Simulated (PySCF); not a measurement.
Computed with PBE-D3(BJ)/def2-TZVP // B3LYP-D3(BJ)/def2-TZVP (PySCF 2.14.0). Gas-phase values, no solvent. Excitations are Tamm–Dancoff values on a coarser integration grid. The basis has no diffuse functions, so Rydberg states are missing or too high.

Reference species (SMILES): `C#C` (neutral, multiplicity 1).

```
Quantity              Result
-------------------  -------
S1 excitation (TDA)  6.99 eV
HOMO–LUMO gap        6.99 eV
```

Changed species: `C#C[S@@](C)=O` (X = methylsulfinyl; the reference has X = H).

Question: Predict the effect on the S1 excitation (TDA) and HOMO–LUMO gap.

Answer: the S1 excitation (TDA) drops by 2.85 eV, to 4.14 eV; the HOMO–LUMO gap falls by 3.00 eV, to 3.99 eV.
